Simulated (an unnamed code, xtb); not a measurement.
Species: Si2 (charge 0, triplet). SMILES: [Si]=[Si]

Atoms: Si1, Si2. Bonds: Si1-Si2.

Optimised bond lengths (Å) and angles (degrees) at several levels: GFN-FF with xtb; GFN1-xTB with xtb; GFN2-xTB with xtb; B3LYP-D3(BJ)/def2-TZVP with the unnamed code.

```
coordinate  GFN-FF  GFN1-xTB  GFN2-xTB  B3LYP-D3(BJ)/def2-TZVP
----------  ------  --------  --------  ----------------------
Si1-Si2      2.156     2.176       ___                   2.268
```

Task: Fill in the missing entries.

Result: 
- Si1-Si2, GFN2-xTB: 2.174
